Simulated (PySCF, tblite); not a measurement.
# C3H4NO+, a complex of two parts as drawn: NMR shifts, interaction energy, infrared bands, spin-spin couplings and electronic excitations, part 3 of 3

tblite 0.8.0 and PySCF 2.14.0. Atoms count from 0, parts from 1.

### Step 8. Spin-spin couplings: B3LYP/pcJ-1

The job: settings as JSON, then the geometry in Å.

```
{"job": {"kind": "j", "xc": "B3LYP", "basis": "pcJ-1"}, "charge": 1, "multiplicity": 1, "parts": [{"atoms": "0-4", "charge": 0, "multiplicity": 1}, {"atoms": "5-8", "charge": 1, "multiplicity": 1}]}
C     -1.231996     0.144275     0.048173
C     -0.076640    -0.086064    -0.241842
C      1.218799    -0.344505    -0.563797
N      2.317183    -0.567249    -0.834565
H     -2.261508     0.346805     0.307419
O      4.680245    -1.034460    -1.416747
H      4.979510    -1.843381    -1.848502
H      5.430535    -0.588465    -1.006436
H      3.410575    -0.791869    -1.092925
```

Method: B3LYP/pcJ-1 indirect spin-spin coupling, non-relativistic, gas phase.

Standard output:

```text
coarse grid: 7888 points
cycle   1  E = -246.2362143982  dE =  9.171e-01  |g| = 6.433e-01  |ddm| = 2.663e+00
cycle   2  E = -246.1450323502  dE =  9.118e-02  |g| = 9.462e-01  |ddm| = 8.337e-01
cycle   3  E = -246.2984989813  dE = -1.535e-01  |g| = 1.823e-01  |ddm| = 5.919e-01
cycle   4  E = -246.3042993784  dE = -5.800e-03  |g| = 9.783e-02  |ddm| = 1.452e-01
cycle   5  E = -246.3064958917  dE = -2.197e-03  |g| = 1.368e-02  |ddm| = 5.436e-02
cycle   6  E = -246.3065018696  dE = -5.978e-06  |g| = 1.332e-02  |ddm| = 1.568e-02
cycle   7  E = -246.3065444927  dE = -4.262e-05  |g| = 1.825e-03  |ddm| = 7.511e-03
cycle   8  E = -246.3065451684  dE = -6.756e-07  |g| = 3.944e-04  |ddm| = 1.231e-03
final grid: 77312 points
cycle   9  E = -246.3571308974  dE = -1.031e-04  |g| = 2.995e-03  |ddm| = 2.224e-02
cycle  10  E = -246.3571306131  dE =  2.843e-07  |g| = 2.592e-03  |ddm| = 3.063e-03
cycle  11  E = -246.3571312971  dE = -6.840e-07  |g| = 1.780e-03  |ddm| = 2.390e-03
cycle  12  E = -246.3571319471  dE = -6.501e-07  |g| = 8.349e-04  |ddm| = 1.386e-03
cycle  13  E = -246.3571321076  dE = -1.605e-07  |g| = 1.150e-04  |ddm| = 4.783e-04
cycle  14  E = -246.3571321100  dE = -2.403e-09  |g| = 2.269e-05  |ddm| = 7.747e-05
cycle  15  E = -246.3571321101  dE = -9.754e-11  |g| = 1.329e-05  |ddm| = 1.931e-05
converged SCF energy = -246.3571321101

Indirect spin-spin couplings (Hz)
  i      j    bonds     total        FC       PSO       DSO        SD
  0 C    1 C    1    242.176   220.268     8.584     0.085    13.239
  0 C    2 C    2     23.599    23.230     1.606    -0.150    -1.087
  0 C    3 N    3    -13.333    -2.272    -6.306     0.054    -4.809
  0 C    4 H    1    309.649   310.936    -2.680     0.240     1.154
  0 C    5 O   99      0.281     0.356    -0.053     0.019    -0.041
  0 C    8 H    4      0.256    -1.364     2.146    -0.325    -0.202
  1 C    2 C    1    203.513   205.177    -2.975     0.227     1.085
  1 C    3 N    2     -0.425    -3.715     1.372     0.071     1.846
  1 C    4 H    2     57.589    52.721     5.435    -1.139     0.572
  1 C    5 O   99     -1.500    -1.506    -0.020     0.018     0.008
  1 C    8 H    3      4.327     4.209     0.254    -0.428     0.292
  2 C    3 N    1    -66.778   -56.872    -2.716    -0.027    -7.163
  2 C    4 H    3      9.047     8.772     0.562    -0.474     0.187
  2 C    5 O   99    -12.680   -11.989    -0.504     0.039    -0.227
  2 C    6 H   99      0.979     0.832     0.602    -0.398    -0.057
  2 C    7 H   99      0.965     0.819     0.600    -0.396    -0.058
  2 C    8 H    2     40.174    34.928     5.853    -1.176     0.568
  3 N    5 O   99     37.694    37.573     0.003     0.013     0.106
  3 N    6 H   99     -2.146    -2.109    -0.082     0.124    -0.078
  3 N    7 H   99     -2.094    -2.057    -0.082     0.122    -0.078
  3 N    8 H    1   -101.946  -102.029     1.348    -0.452    -0.813
  4 H    5 O   99     -0.385    -0.387    -0.068     0.070     0.001
  4 H    8 H    5      2.048     1.348     1.351    -1.007     0.356
  5 O    6 H    1   -109.309   -99.423    -9.690    -0.133    -0.062
  5 O    7 H    1   -109.199   -99.306    -9.697    -0.133    -0.062
  5 O    8 H   99    -20.406   -21.320     1.442    -0.575     0.047
  6 H    7 H    2     -4.447    -5.443     8.289    -7.750     0.456
  6 H    8 H   99      2.110     2.684     3.487    -3.845    -0.216
  7 H    8 H   99      2.071     2.642     3.464    -3.823    -0.212

== part 1 alone, relaxed ==
coarse grid: 4944 points
cycle   1  E = -169.5085364353  dE =  5.237e-01  |g| = 4.112e-01  |ddm| = 2.393e+00
cycle   2  E = -169.3546317562  dE =  1.539e-01  |g| = 9.161e-01  |ddm| = 1.122e+00
cycle   3  E = -169.5442861026  dE = -1.897e-01  |g| = 1.320e-01  |ddm| = 7.703e-01
cycle   4  E = -169.5480580209  dE = -3.772e-03  |g| = 4.360e-02  |ddm| = 1.067e-01
cycle   5  E = -169.5484118828  dE = -3.539e-04  |g| = 2.637e-02  |ddm| = 4.491e-02
cycle   6  E = -169.5485938904  dE = -1.820e-04  |g| = 5.822e-03  |ddm| = 1.805e-02
cycle   7  E = -169.5486012651  dE = -7.375e-06  |g| = 8.766e-04  |ddm| = 4.044e-03
final grid: 49992 points
cycle   8  E = -169.5825521380  dE = -5.122e-05  |g| = 2.665e-03  |ddm| = 1.173e-02
cycle   9  E = -169.5825493147  dE =  2.823e-06  |g| = 4.141e-03  |ddm| = 5.061e-03
cycle  10  E = -169.5825527268  dE = -3.412e-06  |g| = 1.560e-03  |ddm| = 3.645e-03
cycle  11  E = -169.5825532938  dE = -5.670e-07  |g| = 4.155e-04  |ddm| = 1.192e-03
cycle  12  E = -169.5825533328  dE = -3.905e-08  |g| = 1.662e-04  |ddm| = 3.384e-04
cycle  13  E = -169.5825533383  dE = -5.504e-09  |g| = 4.549e-05  |ddm| = 1.136e-04
cycle  14  E = -169.5825533389  dE = -5.517e-10  |g| = 5.958e-06  |ddm| = 3.242e-05
converged SCF energy = -169.5825533389

Indirect spin-spin couplings (Hz)
  i      j    bonds     total        FC       PSO       DSO        SD
  0 C    1 C    1    238.904   216.920     8.825     0.088    13.071
  0 C    2 C    2     18.216    21.246    -0.558    -0.149    -2.323
  0 C    3 N    3    -11.633    -0.907    -6.111     0.058    -4.673
  0 C    4 H    1    288.893   289.748    -2.009     0.316     0.837
  1 C    2 C    1    174.919   175.580    -2.411     0.219     1.531
  1 C    3 N    2      5.630     2.610     1.096     0.077     1.848
  1 C    4 H    2     56.053    50.834     5.669    -1.165     0.715
  2 C    3 N    1    -22.568   -14.905    -0.468     0.000    -7.196
  2 C    4 H    3      7.819     7.917     0.235    -0.482     0.150
  3 N    4 H    4     -0.668     0.826    -1.564     0.171    -0.102

== part 2 alone, relaxed ==
coarse grid: 2952 points
cycle   1  E = -76.6726315295  dE =  3.733e-01  |g| = 3.731e-01  |ddm| = 1.099e+00
cycle   2  E = -76.6663805525  dE =  6.251e-03  |g| = 4.290e-01  |ddm| = 2.987e-01
cycle   3  E = -76.6941092439  dE = -2.773e-02  |g| = 4.606e-02  |ddm| = 1.704e-01
cycle   4  E = -76.6944396341  dE = -3.304e-04  |g| = 4.203e-03  |ddm| = 1.895e-02
cycle   5  E = -76.6944417996  dE = -2.165e-06  |g| = 2.843e-04  |ddm| = 1.704e-03
final grid: 27328 points
cycle   6  E = -76.7078311638  dE = -4.710e-05  |g| = 2.918e-03  |ddm| = 5.862e-03
cycle   7  E = -76.7078302108  dE =  9.530e-07  |g| = 3.848e-03  |ddm| = 2.458e-03
cycle   8  E = -76.7078324518  dE = -2.241e-06  |g| = 9.086e-05  |ddm| = 1.384e-03
cycle   9  E = -76.7078324524  dE = -5.725e-10  |g| = 1.162e-05  |ddm| = 2.806e-05
converged SCF energy = -76.7078324524

Indirect spin-spin couplings (Hz)
  i      j    bonds     total        FC       PSO       DSO        SD
  0 O    1 H    1   -126.532  -120.478    -6.277    -0.042     0.265
  0 O    2 H    1   -126.551  -120.498    -6.276    -0.042     0.265
  0 O    3 H    1   -126.551  -120.498    -6.276    -0.042     0.265
  1 H    2 H    2     -3.091    -3.092     8.016    -8.275     0.260
  1 H    3 H    2     -3.091    -3.092     8.015    -8.275     0.260
  2 H    3 H    2     -3.079    -3.079     8.017    -8.277     0.259
```

It took 24 s on 1 thread of AMD EPYC 7R43, shared host; peak memory 0.73 GiB.

Beyond four bonds or across contacts, the largest of 1 Hz or more: N3–O5 37.7 Hz, O5–H8 -20.4 Hz, C2–O5 -12.7 Hz, N3–H6 -2.1 Hz.

Couplings of 1 Hz or more over one to four bonds, nine at most for each number (isotopes 13C, 1H, 15N, 17O):

| pair | bonds | J (Hz) | Fermi contact (Hz) |
| --- | --- | --- | --- |
| C0–H4 | 1 | 309.6 | 310.9 |
| C0–C1 | 1 | 242.2 | 220.3 |
| C1–C2 | 1 | 203.5 | 205.2 |
| O5–H6 | 1 | -109.3 | -99.4 |
| O5–H7 | 1 | -109.2 | -99.3 |
| N3–H8 | 1 | -101.9 | -102.0 |
| C2–N3 | 1 | -66.8 | -56.9 |
| C1–H4 | 2 | 57.6 | 52.7 |
| C2–H8 | 2 | 40.2 | 34.9 |
| C0–C2 | 2 | 23.6 | 23.2 |
| H6–H7 | 2 | -4.4 | -5.4 |
| C0–N3 | 3 | -13.3 | -2.3 |
| C2–H4 | 3 | 9.0 | 8.8 |
| C1–H8 | 3 | 4.3 | 4.2 |

Quadrupole couplings from the field gradients of the same density:

| atom | isotope | eQq/h (MHz) | η |
| --- | --- | --- | --- |
| O5 | 17O | 11.8 | 0.54 |
| N3 | 14N | -1.184 | 0.02 |

### Step 9. TDDFT and polarisability: CAM-B3LYP/def2-SVPD

The job: settings as JSON, then the geometry in Å.

```
{"job": {"kind": "uv", "xc": "CAM-B3LYP", "basis": "def2-SVPD", "nstates": 6, "ntriplets": 2}, "charge": 1, "multiplicity": 1, "parts": [{"atoms": "0-4", "charge": 0, "multiplicity": 1}, {"atoms": "5-8", "charge": 1, "multiplicity": 1}]}
C     -1.231996     0.144275     0.048173
C     -0.076640    -0.086064    -0.241842
C      1.218799    -0.344505    -0.563797
N      2.317183    -0.567249    -0.834565
H     -2.261508     0.346805     0.307419
O      4.680245    -1.034460    -1.416747
H      4.979510    -1.843381    -1.848502
H      5.430535    -0.588465    -1.006436
H      3.410575    -0.791869    -1.092925
```

With the program's defaults for keys left out, this is: TDDFT CAM-B3LYP/def2-SVPD, vertical, gas phase, core orbitals frozen in the response.

Standard output:

```text
coarse grid: 7888 points
cycle   1  E = -245.9404418141  dE =  9.422e-01  |g| = 5.499e-01  |ddm| = 2.030e+01
cycle   2  E = -245.9239177514  dE =  1.652e-02  |g| = 6.499e-01  |ddm| = 2.077e+00
cycle   3  E = -246.0017238275  dE = -7.781e-02  |g| = 1.135e-01  |ddm| = 9.667e-01
cycle   4  E = -246.0037107063  dE = -1.987e-03  |g| = 6.446e-02  |ddm| = 3.782e-01
cycle   5  E = -246.0045478753  dE = -8.372e-04  |g| = 7.745e-03  |ddm| = 1.886e-01
cycle   6  E = -246.0045594130  dE = -1.154e-05  |g| = 2.863e-03  |ddm| = 2.844e-02
cycle   7  E = -246.0045610118  dE = -1.599e-06  |g| = 1.002e-03  |ddm| = 1.258e-02
final grid: 77312 points
cycle   8  E = -246.0548091900  dE = -2.274e-05  |g| = 2.193e-03  |ddm| = 1.366e-01
cycle   9  E = -246.0548081785  dE =  1.012e-06  |g| = 2.993e-03  |ddm| = 1.006e-02
cycle  10  E = -246.0548103301  dE = -2.152e-06  |g| = 4.604e-04  |ddm| = 5.908e-03
cycle  11  E = -246.0548103774  dE = -4.730e-08  |g| = 1.932e-04  |ddm| = 2.052e-03
cycle  12  E = -246.0548103848  dE = -7.426e-09  |g| = 4.660e-05  |ddm| = 3.547e-04
cycle  13  E = -246.0548103853  dE = -4.845e-10  |g| = 9.992e-06  |ddm| = 2.384e-04
converged SCF energy = -246.0548103853

Static polarisability (au): isotropic 48.228, principal 27.662 28.835 88.187

Singlet excitations
state   eV       nm        f      main configurations
  1   4.8443    255.9   0.00000   H->L 0.56, H-1->L+1 0.42
  2   5.0792    244.1   0.00000   H-1->L 0.50, H->L+1 0.49
  3   5.0803    244.0   0.00000   H-1->L+1 0.56, H->L 0.42
  4   8.0262    154.5   0.00000   H-3->L 0.46, H-4->L+1 0.34
  5   8.3630    148.3   0.04752   H-4->L 0.42, H-3->L+1 0.33, H-2->L+1 0.13
  6   8.3672    148.2   0.00001   H-4->L+1 0.56, H-3->L 0.22, H-2->L 0.12

Triplet excitations (Tamm-Dancoff, eV): 3.9490 4.3560

== part 1 alone, relaxed ==
coarse grid: 4944 points
cycle   1  E = -169.2766115324  dE =  5.579e-01  |g| = 4.270e-01  |ddm| = 1.680e+01
cycle   2  E = -169.1912593727  dE =  8.535e-02  |g| = 7.823e-01  |ddm| = 2.337e+00
cycle   3  E = -169.3266849784  dE = -1.354e-01  |g| = 4.058e-02  |ddm| = 9.064e-01
cycle   4  E = -169.3269814523  dE = -2.965e-04  |g| = 2.768e-02  |ddm| = 2.399e-01
cycle   5  E = -169.3271483064  dE = -1.669e-04  |g| = 9.835e-03  |ddm| = 1.126e-01
cycle   6  E = -169.3271682545  dE = -1.995e-05  |g| = 3.948e-03  |ddm| = 2.405e-02
cycle   7  E = -169.3271727559  dE = -4.501e-06  |g| = 2.932e-04  |ddm| = 1.216e-02
final grid: 49992 points
cycle   8  E = -169.3602053022  dE = -1.081e-05  |g| = 9.039e-04  |ddm| = 1.512e-01
cycle   9  E = -169.3602054084  dE = -1.063e-07  |g| = 7.495e-04  |ddm| = 6.961e-03
cycle  10  E = -169.3602055288  dE = -1.204e-07  |g| = 3.365e-04  |ddm| = 2.867e-03
cycle  11  E = -169.3602055565  dE = -2.772e-08  |g| = 9.340e-05  |ddm| = 7.481e-04
cycle  12  E = -169.3602055581  dE = -1.604e-09  |g| = 3.569e-05  |ddm| = 3.274e-04
cycle  13  E = -169.3602055584  dE = -2.776e-10  |g| = 1.200e-05  |ddm| = 5.959e-05
converged SCF energy = -169.3602055584

Static polarisability (au): isotropic 39.247, principal 24.725 24.726 68.291

Singlet excitations
state   eV       nm        f      main configurations
  1   5.1709    239.8   0.00000   H->L 0.25, H-1->L+1 0.25, H-1->L 0.24
  2   5.4157    228.9   0.00000   H->L+1 0.31, H-1->L 0.31, H-1->L+1 0.18
  3   5.4157    228.9   0.00000   H->L 0.31, H-1->L+1 0.31, H-1->L 0.18
  4   7.6880    161.3   0.00000   H-4->L 0.40, H-3->L+1 0.40
  5   8.0366    154.3   0.00000   H-3->L+1 0.46, H-4->L 0.46
  6   8.0367    154.3   0.00000   H-3->L 0.46, H-4->L+1 0.46

Triplet excitations (Tamm-Dancoff, eV): 4.1758 4.6240

== part 2 alone, relaxed ==
coarse grid: 2952 points
cycle   1  E = -76.5903997782  dE =  3.571e-01  |g| = 2.779e-01  |ddm| = 1.574e+00
cycle   2  E = -76.6023838765  dE = -1.198e-02  |g| = 1.739e-01  |ddm| = 3.022e-01
cycle   3  E = -76.6069363270  dE = -4.552e-03  |g| = 5.773e-02  |ddm| = 1.163e-01
cycle   4  E = -76.6074909937  dE = -5.547e-04  |g| = 4.268e-03  |ddm| = 3.250e-02
cycle   5  E = -76.6074946298  dE = -3.636e-06  |g| = 3.951e-04  |ddm| = 2.780e-03
final grid: 27328 points
cycle   6  E = -76.6219579572  dE = -1.007e-05  |g| = 2.167e-03  |ddm| = 7.899e-03
cycle   7  E = -76.6219579215  dE =  3.567e-08  |g| = 2.320e-03  |ddm| = 2.364e-03
cycle   8  E = -76.6219588141  dE = -8.926e-07  |g| = 6.614e-05  |ddm| = 1.210e-03
cycle   9  E = -76.6219588158  dE = -1.766e-09  |g| = 1.204e-05  |ddm| = 8.523e-05
cycle  10  E = -76.6219588159  dE = -4.879e-11  |g| = 2.127e-06  |ddm| = 1.309e-05
converged SCF energy = -76.6219588159

Static polarisability (au): isotropic 6.476, principal 5.550 6.939 6.940

Singlet excitations
state   eV       nm        f      main configurations
  1  11.4474    108.3   0.03958   H->L 0.99
  2  13.6939     90.5   0.01065   H->L+1 0.94
  3  13.6941     90.5   0.01065   H->L+2 0.94
  4  16.3165     76.0   0.00069   H->L+4 0.94
  5  16.3167     76.0   0.00069   H->L+5 0.94
  6  16.3288     75.9   0.00009   H->L+3 0.94

Triplet excitations (Tamm-Dancoff, eV): 10.6561 13.0870
```

Run time: 12 s. Hardware: 1 thread of AMD EPYC 7R43, shared host; peak memory 0.57 GiB.

The orbitals next to the gap, with their largest atomic shares:

| orbital | eV | atoms |
| --- | --- | --- |
| HOMO−3 | -18.94 | N3 40 %, C2 34 %, C1 12 % |
| HOMO−2 | -17.05 | O5 85 %, H7 5 %, H6 5 % |
| HOMO−1 | -15.37 | C1 37 %, C0 35 %, N3 15 % |
| HOMO | -15.36 | C1 37 %, C0 35 %, N3 15 % |
| LUMO | -5.90 | C0 27 %, C2 25 %, N3 25 % |
| LUMO+1 | -5.87 | C0 27 %, N3 25 %, C2 24 % |
| LUMO+2 | -3.34 | O5 49 %, H7 17 %, H6 17 % |

With each of the 6 states as a Gaussian band of 0.4 eV half-width at 1/e, the curve within the window shown has maxima at 148 nm (ε 1,900) L/(mol cm). Beyond the last state computed it falls off for lack of states. The curve at chosen wavelengths:

```json
{"nm": "143", "ε (L/mol/cm)": "1079"}
{"nm": "149", "ε (L/mol/cm)": "1901"}
{"nm": "155", "ε (L/mol/cm)": "831"}
{"nm": "161", "ε (L/mol/cm)": "122"}
{"nm": "167", "ε (L/mol/cm)": "8"}
{"nm": "173", "ε (L/mol/cm)": "0"}
{"nm": "179", "ε (L/mol/cm)": "0"}
{"nm": "185", "ε (L/mol/cm)": "0"}
{"nm": "191", "ε (L/mol/cm)": "0"}
{"nm": "197", "ε (L/mol/cm)": "0"}
{"nm": "203", "ε (L/mol/cm)": "0"}
{"nm": "209", "ε (L/mol/cm)": "0"}
{"nm": "215", "ε (L/mol/cm)": "0"}
{"nm": "220", "ε (L/mol/cm)": "0"}
{"nm": "226", "ε (L/mol/cm)": "0"}
{"nm": "232", "ε (L/mol/cm)": "0"}
{"nm": "238", "ε (L/mol/cm)": "0"}
{"nm": "244", "ε (L/mol/cm)": "0"}
{"nm": "250", "ε (L/mol/cm)": "0"}
{"nm": "256", "ε (L/mol/cm)": "0"}
{"nm": "262", "ε (L/mol/cm)": "0"}
{"nm": "268", "ε (L/mol/cm)": "0"}
{"nm": "274", "ε (L/mol/cm)": "0"}
{"nm": "280", "ε (L/mol/cm)": "0"}
{"nm": "286", "ε (L/mol/cm)": "0"}
{"nm": "292", "ε (L/mol/cm)": "0"}
```

Ground-state properties from the same run:

| property | computed |
| --- | --- |
| polarisability (Å³) | 7.15 |
| HOMO–LUMO gap (eV) | 9.46 |
| −ε(HOMO) (eV) | 15.36 |

### Step 10. Comparing the runs

Energies in kcal/mol, with wall time:

| run | counterpoise | BSSE | electrostatic | Pauli | orbital | dispersion | time |
| --- | --- | --- | --- | --- | --- | --- | --- |
| wB97M-D3(BJ)/def2-TZVPD | -76.82 | 0.25 | -36.46 | 63.21 | -103.0 | -0.86 | 52 s |
| PBE0-D3(BJ)/def2-TZVPD | -80.23 | 0.28 | -37.25 | 61.41 | -104.1 | -0.57 | 24 s |

### Step 11. What came out

What follows sums up all 3 parts.

| quantity | value |
| --- | --- |
| binding energy (GFN2-xTB) | -42.68 kcal/mol (rough: tight binding is poor for bare ions) |
| rotational constants (main isotopes) | 391.72, 1.37, 1.37 GHz |
| shieldings of C, H, N (PBE0/pcSseg-2) | C0 81.1, C2 86.1, C1 128.4, H8 13.9, H6 27.4, H7 27.5, H4 28.1, N3 89.6 ppm and more |
| interaction energy, counterpoise (wB97M-D3(BJ)/def2-TZVPD) | -76.82 kcal/mol |
| superposition error | 0.25 kcal/mol |
| binding energy (with deformation) | -39.61 kcal/mol |
| strongest single infrared mode (PBE0-D3(BJ)/def2-SVPD) | 1742 cm⁻¹ |
| largest coupling of the table (B3LYP/pcJ-1) | $^{1}J$(C,H) C0–H4, 309.6 Hz |
| lowest singlet (CAM-B3LYP/def2-SVPD) | 4.84 eV (256 nm), f = 0.000 |
| brightest single state of those computed | state 5, 8.36 eV, f = 0.048 |
| lowest triplet | 3.95 eV |
| range of the interaction energy over the runs of this table | -80.23 to -76.82 kcal/mol |

**Reading.** Bonds broke on relaxing, so the results belong to the rearranged structure. New bonds formed on relaxing, so the results belong to the rearranged structure. At its xTB geometry the search ends with the contact N3···H8 (bond, 1.11 Å); 6 starts can't prove it the lowest minimum. A later relaxation moves these distances. The start of the PBE0/def2-SVPD relaxation was shaken at random by about 0.01 Å, so part of the energy gained, and of the first lengths quoted, undoes that. Relaxing lowered the energy by 0.265 eV in 11 steps; the close pair that moved most is N3–H8, from 1.069 to 1.146 Å. At this geometry H8 has moved to N3 of another part (1.15 Å), so this energy is mostly that of cutting a chemical bond between strained fragments, not an intermolecular interaction. The parts are strongly deformed in the cluster, so the interaction energy holds bonds cut by the partition and is not to be read as the attraction of intact molecules. No mode is imaginary at PBE0-D3(BJ)/def2-SVPD; the softest lies at 85 cm⁻¹. The interaction energy runs from -80.23 (PBE0-D3(BJ)/def2-TZVPD) to -76.82 kcal/mol (wB97M-D3(BJ)/def2-TZVPD).
